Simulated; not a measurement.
`C/C=C1\CS1` → `CCC1=CS1`  (isomerisation)

Program: an electronic-structure code. Geometries: PBE0-D4/def2-TZVP. ΔE: electronic, gas phase. CCSD(T)/CBS is the MP2 limit (def2-TZVPP, def2-QZVPP) plus CCSD(T) − MP2 in def2-TZVPP, frozen cores. DFT in def2-TZVPP. B3LYP here is the variant with VWN-RPA as its local correlation; programs differ in this. One conformer a species, not always the lowest.

Is it downhill or uphill in electronic energy at CCSD(T)/CBS, and by how much? (Estimate.)

The program gave: Uphill: ΔE = +89.4 kJ/mol.

What do these levels give: PBE-D4, B3LYP-D4, ωB97M-V, B2PLYP, PBE, r2SCAN, HF/def2-TZVPP, MP2/def2-TZVPP, SCS-MP2/def2-TZVPP, CCSD/def2-TZVPP, MP2/def2-QZVPP, SCS-MP2/def2-QZVPP? (Estimate.)

The calculation gave: PBE-D4 102.3, B3LYP-D4 97.3, ωB97M-V 91.9, B2PLYP 94.5, PBE 102.2, r2SCAN 104.8, HF/def2-TZVPP 91.5, MP2/def2-TZVPP 91.8, SCS-MP2/def2-TZVPP 90.1, CCSD/def2-TZVPP 92.5, MP2/def2-QZVPP 89.5, SCS-MP2/def2-QZVPP 87.8 kJ/mol.

Largest T1 diagnostic among the species: 0.012.

Wall-clock times of runs on species here (11 atoms): PBE-D4/def2-TZVPP single point (2 runs), 1.9 to 3.5 s each; PBE0-D4/def2-TZVP vibrational analysis, 2.4 min. They ran on 4 threads of Arm Neoverse V1 or Arm Neoverse V2. The hosts were shared, and the program was a development build.
